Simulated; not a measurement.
# MgNaH (singlet): wave-function methods side by side at distance Na1–Mg2 = 6.485 Å, cc-pVTZ

An exercise on one series of results from a longer session: the logs are not shown, and one member is left open.

Program: an electronic-structure code, Gaussian basis. Level of theory: cc-pVTZ, core rule «outside noble gas», up to 10 orbitals frozen. These are calculated values, not measurements.

The runs, in order: UHF; CCSD(T) on RHF; CCSD(T) on UHF; BCCD(T) on RHF; CCSDT(Q) on RHF; CCSDT(Q) on UHF; Full CI.

40 further runs of the same task are left out: 23 for a known fault of the program, 13 that didn't finish, 4 set aside as unsound or not needed. Runs told in other sessions of the task aren't counted.

## The system

The geometry derives from a PBE0/def2-TZVP stationary point (not a proven minimum). One bond is set to the value named and the two fragments are kept rigid.

3 atoms, charge 0, spin multiplicity 1.

Atoms are counted from 1 here; the program's logs count them from 0.

Bond lengths: Mg2–H3 1.747 Å.

Geometry (Å):

```xyz
3
HMgNa
Na    0.00000    0.00000    4.90580
Mg    0.00000    0.00000   -1.57920
H     0.00000    0.00000   -3.32660
```

Set-up of the first run:

File in.yaml:

```yaml
crystal:
  periodic: [false, false, false]
  atoms:
    - {symbol: Na, position_ang: [0.000000, 0.000000, 4.905800]}
    - {symbol: Mg, position_ang: [0.000000, 0.000000, -1.579200]}
    - {symbol: H, position_ang: [0.000000, 0.000000, -3.326600]}
basis:
  gaussian: {orbitals: cc-pVTZ}
magnetization: {spin_polarized: true, initial_magnetization: 0}
hamiltonian: {xc: hf}
output: {orbitals: {seedname: orbitals}}
```

Run with:

```console
$ dft run in.yaml --threads 1 --pin off --events-out ev --progress --plain --max-ram 2393MiB
```

Steps of the session up to this table: UHF; CCSD(T) on RHF; CCSD(T) on UHF; BCCD(T) on RHF; CCSDT(Q) on RHF; CCSDT(Q) on UHF; Full CI.

One table of the session follows, with a row left open; its other results are not shown here.

| method | from FCI (meV) |
| --- | --- |
| RHF | +2697.0 |
| UHF | +1152.1 |
| RMP2 | +993.3 |
| UMP2 | +310.0 |
| RCCSD | +129.5 |
| UCCSD | +28.7 |
| RCCSD(T) | -13.8 |
| UCCSD(T) | +14.9 |
| BCCD(T) | -3.5 |
| RCCSDT | +2.5 |
| UCCSDT | ? |
| RCCSDT(Q) | 0.0 |
| UCCSDT(Q) | +2.9 |
| FCI | 0 |

Estimate the missing values for UCCSDT.

The run gave: from FCI (meV): +4.8. In the column «from FCI (meV)» it lies between UCCSDT(Q) (+2.9) and UCCSD(T) (+14.9).

The program flags RCCSD(T), BCCD(T), RCCSDT(Q) as in doubt (see the logs), so those rows may rest on another solution.

Limits of these values: The determinant of CCSD(T) (⟨S²⟩ 1.00) is far from a pure spin state, so its energy mixes those of several spin states; high orders of coupled cluster remove much of that, low ones don't. The report flags that the cluster equations may have other roots. The determinant of CCSDT(Q) (⟨S²⟩ 1.00) is far from a pure spin state, so its energy mixes those of several spin states; high orders of coupled cluster remove much of that, low ones don't. The program flags RCCSD(T), BCCD(T), RCCSDT(Q) as in doubt, so those rows may rest on another solution. RCCSD(T), BCCD(T) fall below full CI, which methods that aren't variational can do. Restricted and unrestricted rows rest on different reference determinants; a gap between their highest levels can come from leftover correlation error, from unlike frozen cores or from another state. Warnings in the runs' records: large orbital response.

Run times: 7 timed runs behind this (inputs of 3 atoms) took 2.9 s to 2.1 min of wall time each (median 24 s), on one thread of Arm Neoverse N1. For example: BCCD(T)/cc-pVTZ, 9 s; CCSD(T)/cc-pVTZ (2 runs), 13 to 24 s each; CCSDT(Q)/cc-pVTZ (2 runs), 40 s to 2.1 min each. The times give a sense of scale, and aren't a controlled comparison. The hosts were shared, and the program was a development build.
